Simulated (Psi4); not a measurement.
# UB3LYP/def2-TZVP run of C2H3Si (SMILES [C]#C[SiH3])

What is the vertical ionisation energy of C2H3Si at UB3LYP/def2-TZVP? 

Program for the calculation: Psi4 1.11.

## 1. Starting point

C2H3Si: 6 atoms, total charge 0, spin state doublet. As SMILES, `[C]#C[SiH3]`. Geometry: relaxed at PBE0-D4/def2-TZVP.

Bond lengths: C1–C2 1.212 Å, C2–Si3 1.827 Å, Si3–H4 1.482 Å, Si3–H5 1.482 Å, Si3–H6 1.482 Å. Angles: C1–C2–Si3 179.9°, C2–Si3–H4 108.8°, C2–Si3–H5 108.8°, C2–Si3–H6 108.8°, H4–Si3–H5 110.1°, H4–Si3–H6 110.1°, H5–Si3–H6 110.1°.

## 2. Energy and gradient at UB3LYP/def2-TZVP

The input, c2h3si.py:

```python
import psi4

psi4.set_memory(1600000000)
psi4.set_num_threads(1)
psi4.set_output_file('psi4.out', False)

molecule = psi4.geometry("""
0 2
C      1.099800    -1.943700     1.067500
C      0.563900    -0.994100     0.538900
Si    -0.246300     0.437400    -0.257000
H     -1.451000    -0.035700    -0.979200
H      0.706200     1.059100    -1.207200
H     -0.630600     1.412800     0.790800
symmetry c1
no_reorient
no_com
""")

options = {'reference': 'uks', 'puream': True, 'e_convergence': 1e-09, 'd_convergence': 1e-08, 'scf_type': 'pk', 'dft_radial_points': 99, 'dft_spherical_points': 590, 'maxiter': 200}
psi4.set_options(options)

result, w = psi4.gradient("b3lyp/def2-TZVP", return_wfn=True)
psi4.oeprop(w, "QUADRUPOLE", "DIPOLE", "MAYER_INDICES", title="B3LYP")
print('gradient / Eh bohr^-1')
print(result.np.round(6))
print(f'energy = {w.energy():.10f} Eh')
for k, v in sorted(psi4.core.scalar_variables().items()):
    print(f'{k:45s} {v:18.10f}')
```

Command:

```console
$ python c2h3si.py
```

psi4.out (excerpt; [...] marks lines left out):

```text
[...]
  Running in c1 symmetry.
[...]
  Nuclear repulsion =   76.367132930564821
[...]
  Multiplicity = 2
[...]
  Nalpha       = 15
  Nbeta        = 14
[...]
    Number of basis functions: 117
[...]
   @UKS iter   1:  -367.12630008516226   -4.08140e-01   6.28527e-03 ADIIS/DIIS
[...]
   @UKS iter  13:  -367.38245942254304   -8.18545e-12   6.53181e-09 DIIS
[...]
   @S^2 Observed:                7.727001006E-01
[...]
    Orbital Energies [Eh]
    ---------------------
    Alpha Occupied:
       1A    -66.133122     2A    -10.243984     3A    -10.188265
       4A     -5.295547     5A     -3.654410     6A     -3.652747
       7A     -3.652747     8A     -0.777778     9A     -0.587265
      10A     -0.447361    11A     -0.387041    12A     -0.375598
      13A     -0.375578    14A     -0.313492    15A     -0.313483
    Alpha Virtual:
      16A     -0.021907    17A     -0.021898    18A      0.016138
      19A      0.048881    20A      0.065042    21A      0.065050
      22A      0.135922    23A      0.154383    24A      0.154387
      25A      0.183655    26A      0.206656    27A      0.206658
[...]
  @UKS Final Energy:  -367.38245942254304
   => Energetics <=
    Nuclear Repulsion Energy =             76.3671329305648214
    One-Electron Energy =                -656.2558120927914160
    Two-Electron Energy =                 238.9712781495094305
    DFT Exchange-Correlation Energy =     -26.4650584098258754
    Empirical Dispersion Energy =           0.0000000000000000
    VV10 Nonlocal Energy =                  0.0000000000000000
    Total Energy =                       -367.3824594225430360
[...]
  -Total Gradient:
     Atom            X                  Y                   Z
    ------   -----------------  -----------------  -----------------
       1       -0.000296118238     0.000513786336    -0.000283347932
       2       -0.000545777785     0.000957891689    -0.000531341839
       3        0.001307670668    -0.002275569421     0.001217758680
       4       -0.001224824628    -0.000660425778    -0.000696019162
       5        0.001103376537     0.000535136903    -0.000946677080
       6       -0.000344492874     0.000929292464     0.001239602453
[...]
 Multipole Moments:
 ------------------------------------------------------------------------------------
     Multipole            Electronic (a.u.)      Nuclear  (a.u.)        Total (a.u.)
 ------------------------------------------------------------------------------------
 L = 1.  Multiply by 2.5417464519 to convert [e a0] to [Debye]
 Dipole X            :         -9.8729222            9.7483412           -0.1245810
 Dipole Y            :         17.3550067          -17.1341468            0.2208599
 Dipole Z            :         -8.9004461            8.7773999           -0.1230462
 Magnitude           :                                                    0.2818508
 L = 2.  Multiply by 1.3450342976 to convert [e a0^2] to [Debye ang]
 Quadrupole XX       :        -66.3215869           46.4821474          -19.8394395
 Quadrupole XY       :         63.0415442          -63.5254678           -0.4839236
[...]
```

The script printed:

```text
gradient / Eh bohr^-1
[[-0.000296  0.000514 -0.000283]
 [-0.000546  0.000958 -0.000531]
 [ 0.001308 -0.002276  0.001218]
 [-0.001225 -0.00066  -0.000696]
 [ 0.001103  0.000535 -0.000947]
 [-0.000344  0.000929  0.00124 ]]
energy = -367.3824594225 Eh
CURRENT ENERGY                                   -367.3824594225
CURRENT REFERENCE ENERGY                         -367.3824594225
DD SOLVATION ENERGY                                 0.0000000000
DFT FUNCTIONAL TOTAL ENERGY                      -367.3824594225
DFT TOTAL ENERGY                                 -367.3824594225
DFT VV10 ENERGY                                     0.0000000000
DFT XC ENERGY                                     -26.4650584098
GRID ELECTRONS ALPHA                               14.9999999468
GRID ELECTRONS BETA                                13.9999999513
GRID ELECTRONS TOTAL                               28.9999998981
NUCLEAR REPULSION ENERGY                           76.3671329306
ONE-ELECTRON ENERGY                              -656.2558120928
PCM POLARIZATION ENERGY                             0.0000000000
PE ENERGY                                           0.0000000000
SCF ITERATION ENERGY                             -367.3824594225
SCF ITERATIONS                                     13.0000000000
SCF TOTAL ENERGY                                 -367.3824594225
TWO-ELECTRON ENERGY                               238.9712781495
XC GRID RADIAL POINTS                              99.0000000000
XC GRID SPHERICAL POINTS                          590.0000000000
XC GRID TOTAL POINTS                           335384.0000000000
```

Wall time 46 s (1 thread of Intel Xeon Platinum 8375C at 2.90GHz (Ice Lake), shared host); peak memory 0.71 GiB.

## 3. The singlet cation

The input, job.json:

```json
{
 "schema_name": "qcschema_input",
 "schema_version": 1,
 "molecule": {
  "schema_name": "qcschema_molecule",
  "schema_version": 2,
  "symbols": ["C", "C", "Si", "H", "H", "H"],
  "geometry": [2.07832079, -3.67306067, 2.01728264, 1.06561656, -1.87857674, 1.01837341, -0.46543954, 0.82656621, -0.48565961, -2.74199261, -0.06746322, -1.85041982, 1.33452459, 2.00140894, -2.28127738, -1.19166129, 2.66980507, 1.49439542],
  "molecular_charge": 1,
  "molecular_multiplicity": 1,
  "fix_symmetry": "c1"
 },
 "driver": "gradient",
 "model": {
  "method": "b3lyp",
  "basis": "def2-TZVP"
 },
 "keywords": {
  "puream": true,
  "e_convergence": 1e-09,
  "d_convergence": 1e-08,
  "scf_type": "pk",
  "dft_radial_points": 99,
  "dft_spherical_points": 590,
  "scf_properties": ["WIBERG_LOWDIN_INDICES", "LOWDIN_CHARGES", "MULLIKEN_CHARGES"]
 }
}
```

Command:

```console
$ psi4 --qcschema job.json -n 1 --memory 1600MB
```

stdout (excerpt; [...] marks lines left out):

```text
[...]
  Running in c1 symmetry.
[...]
  Nuclear repulsion =   76.367132954154442
[...]
  Multiplicity = 1
[...]
  Nalpha       = 14
  Nbeta        = 14
[...]
    Number of basis functions: 117
[...]
   @RKS iter   1:  -366.55729884729328    1.60861e-01   6.82373e-03 ADIIS/DIIS
[...]
   @RKS iter  22:  -366.92775638556157   -2.21689e-11   6.22026e-09 DIIS
[...]
  @RKS Final Energy:  -366.92775638556157
   => Energetics <=
    Nuclear Repulsion Energy =             76.3671329541544424
    One-Electron Energy =                -648.5571151677593207
    Two-Electron Energy =                 231.4564882541745590
    DFT Exchange-Correlation Energy =     -26.1942624261311714
    Empirical Dispersion Energy =           0.0000000000000000
    VV10 Nonlocal Energy =                  0.0000000000000000
    Total Energy =                       -366.9277563855615085
[...]
 Multipole Moments:
 ------------------------------------------------------------------------------------
     Multipole            Electronic (a.u.)      Nuclear  (a.u.)        Total (a.u.)
 ------------------------------------------------------------------------------------
 L = 1.  Multiply by 2.5417464519 to convert [e a0] to [Debye]
 Dipole X            :          1.7171471           -1.8970314           -0.1798843
 Dipole Y            :         -3.0933757            3.3529337            0.2595580
 Dipole Z            :          1.3953149           -1.8642941           -0.4689792
 Magnitude           :                                                    0.5653939
[...]
  -Total Gradient:
     Atom            X                  Y                   Z
    ------   -----------------  -----------------  -----------------
       1       -0.055546571423     0.095336258509    -0.069688445964
       2        0.053207034878    -0.088535776024     0.080508652153
       3        0.004460536038    -0.007125322865     0.006935305799
       4        0.005168411131     0.007114386023    -0.006483217127
       5       -0.009811651680    -0.000469498787    -0.004902478943
       6        0.002522140116    -0.006319843687    -0.006369826688
[...]
```

The result, in JSON:

```text
{
 "driver": "gradient",
 "model": {
  "method": "b3lyp",
  "basis": "def2-TZVP"
 },
 "success": true,
 "return_result": [-0.05554657142332872, 0.09533625850923, -0.0696884459638393, 0.05320703487781378, -0.08853577602391985, 0.08050865215308532, 0.004460536038420466, -0.007125322865174902, 0.006935305798691148, 0.005168411130523007, 0.007114386022858368, -0.006483217126679125, -0.009811651679608277, -0.00046949878709671294, -0.004902478943490787, 0.0025221401156776957, -0.006319843686785023, -0.0063698266882848825],
 "properties": {
  "calcinfo_nbasis": 117,
  "calcinfo_nmo": 117,
  "calcinfo_nalpha": 14,
  "calcinfo_nbeta": 14,
  "calcinfo_natom": 6,
  "nuclear_repulsion_energy": 76.36713295415444,
  "return_energy": -366.92775638556157,
  "return_gradient": [-0.05554657142332872, 0.09533625850923, -0.0696884459638393, 0.05320703487781378, -0.08853577602391985, 0.08050865215308532, 0.004460536038420466, -0.007125322865174902, 0.006935305798691148, 0.005168411130523007, 0.007114386022858368, -0.006483217126679125, -0.009811651679608277, -0.00046949878709671294, -0.004902478943490787, 0.0025221401156776957, -0.006319843686785023, -0.0063698266882848825],
  "scf_one_electron_energy": -648.5571151677593,
  "scf_two_electron_energy": 231.45648825417456,
  "scf_xc_energy": -26.19426242613117,
  "scf_dipole_moment": [-0.17988427550223807, 0.2595580379783331, -0.46897923706378486],
  "scf_total_energy": -366.92775638556157,
  "scf_total_gradient": [-0.05554657142332872, 0.09533625850923, -0.0696884459638393, 0.05320703487781378, -0.08853577602391985, 0.08050865215308532, 0.004460536038420466, -0.007125322865174902, 0.006935305798691148, 0.005168411130523007, 0.007114386022858368, -0.006483217126679125, -0.009811651679608277, -0.00046949878709671294, -0.004902478943490787, 0.0025221401156776957, -0.006319843686785023, -0.0063698266882848825],
  "scf_iterations": 22
 }
}
```

It took 50 s on 1 thread of Intel Xeon Platinum 8375C at 2.90GHz (Ice Lake), shared host; peak memory 0.7 GiB.

## 4. Summary of results

Level: UB3LYP/def2-TZVP.

| quantity | value |
| --- | --- |
| doublet C2H3Si: total energy | -367.38246 Eh |
| doublet C2H3Si: dipole moment | 0.72 D |
| doublet C2H3Si: HOMO energy (highest over α and β) | -8.18 eV |
| doublet C2H3Si: LUMO energy (lowest over α and β) | -5.42 eV |
| doublet C2H3Si: ⟨S²⟩ | 0.773 |
| doublet C2H3Si: largest force on an atom | 0.149 eV/Å |
| singlet cation: total energy | -366.92776 Eh |
| singlet cation: HOMO energy | -15.51 eV |
| singlet cation: LUMO energy | -14.36 eV |
| singlet cation: HOMO–LUMO gap | 1.15 eV |
| singlet cation: largest force on an atom | 6.734 eV/Å |
| vertical ionisation energy (to the singlet cation) | 12.373 eV |

In words: The vertical ionisation energy comes to 12.37 eV (285 kcal/mol). Only the singlet of the ionised species was computed; a triplet could lie lower. Mulliken charges (singlet cation) run from +0.11 on H4 to +0.35 on Si3; they depend strongly on the basis.
